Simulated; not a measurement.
We consider spinel ZnGa2O4, described by RPBE (plane waves, PAW).

Numerical settings: plane-wave cutoff 520 eV, 8×8×8 k mesh, Fermi–Dirac smearing 0.01 eV, scalar-relativistic PAW data made under PBE.

Cell (relaxed at this level):

```cif
data_Ga4O8Zn2
_chemical_formula_sum 'Zn2 Ga4 O8'
_space_group_name_H-M_alt 'P 1'
_space_group_IT_number 1
_cell_length_a 6.03067
_cell_length_b 6.03067
_cell_length_c 6.03067
_cell_angle_alpha 60.000
_cell_angle_beta 60.000
_cell_angle_gamma 60.000
loop_
_space_group_symop_operation_xyz
  'x, y, z'
loop_
_atom_site_label
_atom_site_type_symbol
_atom_site_fract_x
_atom_site_fract_y
_atom_site_fract_z
_atom_site_occupancy
Zn1 Zn 0.00000 0.00000 0.00000 1
Zn2 Zn 0.25000 0.25000 0.25000 1
Ga1 Ga 0.62500 0.12500 0.62500 1
Ga2 Ga 0.12500 0.62500 0.62500 1
Ga3 Ga 0.62500 0.62500 0.12500 1
Ga4 Ga 0.62500 0.62500 0.62500 1
O1 O 0.38680 0.83959 0.38680 1
O2 O 0.41041 0.86320 0.86320 1
O3 O 0.38680 0.38680 0.83959 1
O4 O 0.86320 0.41041 0.86320 1
O5 O 0.38680 0.38680 0.38680 1
O6 O 0.86320 0.86320 0.86320 1
O7 O 0.83959 0.38680 0.38680 1
O8 O 0.86320 0.86320 0.41041 1
```

**Question.** Estimate the bulk modulus, band gap, smallest direct gap on the k points sampled and pressure derivative B′ of the bulk modulus that the calculation returns.

**Answer.** 
- bulk modulus: 155 GPa
- band gap: 2.24 eV (indirect)
- smallest direct gap on the k points sampled: 2.41 eV
- pressure derivative B′ of the bulk modulus: 4.5

Note: the bulk modulus comes from volumes at which shape and atoms were relaxed.

Spin–orbit coupling is not included.

Static lattice: no zero-point or thermal effects.
